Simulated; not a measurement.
**Molecular dynamics of AlClH4**

input.yaml

```yaml
crystal:
  periodic: [false, false, false]
  atoms:
    - { symbol: Al, position_ang: [-0.4354, -0.5372, -0.0557] }
    - { symbol: Cl, position_ang: [0.8184, 1.3336, -1.3523] }
    - { symbol: H, position_ang: [0.0917, -1.9569, -0.3204] }
    - { symbol: H, position_ang: [-1.9472, -0.3286, 0.124] }
    - { symbol: H, position_ang: [0.8203, 0.9504, 0.3655] }
    - { symbol: H, position_ang: [0.6522, 0.5387, 1.239] }
magnetization:
  spin_polarized: true
basis:
  gaussian: { orbitals: def2-SVP }
hamiltonian:
  xc: b3lyp
  dispersion: d4
md:
  timestep: 0.5
  n_steps: 150
  ensemble: nve
  temperature: 300.0
  initial_velocities: maxwell_boltzmann
  seed: 878878
```

Command:

```bash
$ dft run input.yaml --threads 1 --pin off --max-ram 2048MiB --backend cpu --events-out ev --progress --plain --runs-dir out
```

It starts from a rough guess of a transition structure, not a stationary point.

Output, in part (step lines, the closing report, with atoms numbered from 0):

```
md step     0: t =     0.00 fs  T =   300.0 K  F+E_penalty+E_count = -19179.26097181 eV  E_kin = 0.155112 eV  conserved = -19179.10585981 eV  (24 SCF iters)
[... lines left out ...]
Total energy: -19179.68489601 eV, -704.8404194709 hartree
Atom 0 at    -0.424133    -0.474196    -0.231899 Å, force     1.231268     0.834326    -0.893052 eV/Å
Atom 1 at     0.763790     1.290012    -1.450854 Å, force    -1.441606    -2.002999     1.427372 eV/Å
Atom 2 at     0.323283    -1.973802    -0.213335 Å, force    -0.460599     1.098349    -0.084571 eV/Å
Atom 3 at    -1.835303    -0.186417     0.539007 Å, force     0.671680     0.071240    -0.448763 eV/Å
Atom 4 at     1.510208     0.782287     4.881618 Å, force     1.772922     2.307588     3.239734 eV/Å
Atom 5 at     1.237756     0.428002     4.383214 Å, force    -1.773665    -2.308504    -3.240719 eV/Å
Dipole moment:    -0.277149    -0.337936     0.257054 e Å
```

The steps, from the saved trajectory:

```csv
time (fs),T (K),potential energy less start (eV),conserved less start (meV/atom)
0.0,300,0.000,0.00
2.5,221,0.041,0.01
5.0,345,-0.024,-0.13
7.5,345,-0.022,0.14
10.0,754,-0.236,-0.26
12.5,725,-0.220,0.03
15.0,989,-0.356,0.07
17.5,1455,-0.600,-0.50
20.0,1766,-0.762,-0.63
22.5,1770,-0.759,0.13
25.0,2347,-1.061,-0.44
27.5,2404,-1.086,0.39
30.0,2639,-1.210,-0.16
32.5,2631,-1.206,-0.13
35.0,2433,-1.102,0.21
37.5,2230,-1.002,-0.60
40.0,1463,-0.600,0.19
42.5,1414,-0.579,-0.54
45.0,1561,-0.657,-0.89
47.5,1416,-0.575,0.29
50.0,2220,-0.999,-0.98
52.5,2525,-1.156,-0.91
55.0,2267,-1.016,0.19
57.5,2526,-1.156,-0.83
60.0,2305,-1.039,-0.38
62.5,1996,-0.876,0.09
65.0,1956,-0.860,-0.55
67.5,1653,-0.698,0.20
70.0,1594,-0.669,-0.03
72.5,1495,-0.620,-0.35
75.0,1127,-0.424,0.65
```

All steps were run. The conserved energy stayed within 1 meV per atom of its start (net change 0.65 meV per atom), so the integration is sound. The system heated up, since it started high on the potential surface and ran downhill. A run of 0.075 ps of so small a system gives no equilibrium averages. The orbitals stay closed-shell, which can raise the energy where a bond breaks towards radicals; this wasn't checked here.

The step under study would form Al1–H6, Cl2–H5 and break Al1–Cl2, H5–H6. These pairs go: Al1–H6 2.00 → 4.99 Å, Cl2–H5 1.76 → 6.40 Å, Al1–Cl2 2.60 → 2.45 Å, H5–H6 0.98 → 0.67 Å. In the last frame they stand as before the step (other bonds may differ from the relaxed reactants and products). It ends as AlClH2 + H2. Pairs count as bonded within 1.25 times the sum of covalent radii (0.12 Å more for H–H).

Last frame:

```xyz
6
Properties=species:S:1:pos:R:3
Al -0.424 -0.474 -0.232
Cl 0.764 1.290 -1.451
H 0.323 -1.974 -0.213
H -1.835 -0.186 0.539
H 1.510 0.782 4.882
H 1.238 0.428 4.383
```

Time of the run: 7.9 min on 1 thread of Arm Neoverse N1, on a shared host, peak memory 0.13 GiB.
